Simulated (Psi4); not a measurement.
C$_{2}$H$_{6}$, charge -1, doublet, at the geometry of the source list (a state made from the parent by changing its charge; the spin is typed, not shown lowest) (a gas-phase anion, which may not be bound at this level). Base run: SVWN/def2-SV(P) in Psi4.

The Psi4 input:
```
memory 2 GB

molecule {
-1 2
C    -0.75270000    0.10480000   -0.01340000
C     0.75270000   -0.10480000    0.01340000
H    -1.21990000   -0.55900000   -0.73750000
H    -0.99280000    1.13000000   -0.28650000
H    -1.18600000   -0.09780000    0.96360000
H     0.99280000   -1.13000000    0.28650000
H     1.21990000    0.55900000    0.73750000
H     1.18600000    0.09780000   -0.96360000
}

set {
  basis def2-sv(p)
  reference uks
}

energy('svwn')
print_variables()
```

Variants of this job, named by their change:

| change | ΔE vs base (µEh) | SCF cycles | grid points | basis functions |
|---|---|---|---|---|
| base | 0.0 | 8 | 172964 | 40 |
| scf_type = pk | 46.7 | 8 | 172964 | 40 |
| e_convergence = 1e-8 | 0.0 | 8 | 172964 | 40 |
| dft_pruning_scheme = robust | 0.0 | 8 | 119064 | 40 |
| e_convergence = 1e-10 | 0.0 | 10 | 172964 | 40 |
| diis_max_vecs = 15 | 0.0 | 8 | 172964 | 40 |
| guess = sapgau | 0.0 | 8 | 172964 | 40 |
| d_convergence = 1e-10 | 0.0 | 12 | 172964 | 40 |
| ints_tolerance = 1e-8 | 0.0 | 8 | 172964 | 40 |
| dft_spherical_points = 590 | -0.5 | 8 | 337518 | 40 |
| df_basis_scf = def2-universal-jkfit | 0.0 | 8 | 172964 | 40 |
| scf_type = disk_df | 0.0 | 8 | 172964 | 40 |
| guess = sap | 0.0 | 8 | 172964 | 40 |

Open shells are given as the SCF converged; they aren't shown to be the lowest states, and a large step between rows can be another state.

A gas-phase anion may not be bound at this level; its values then depend on the basis.
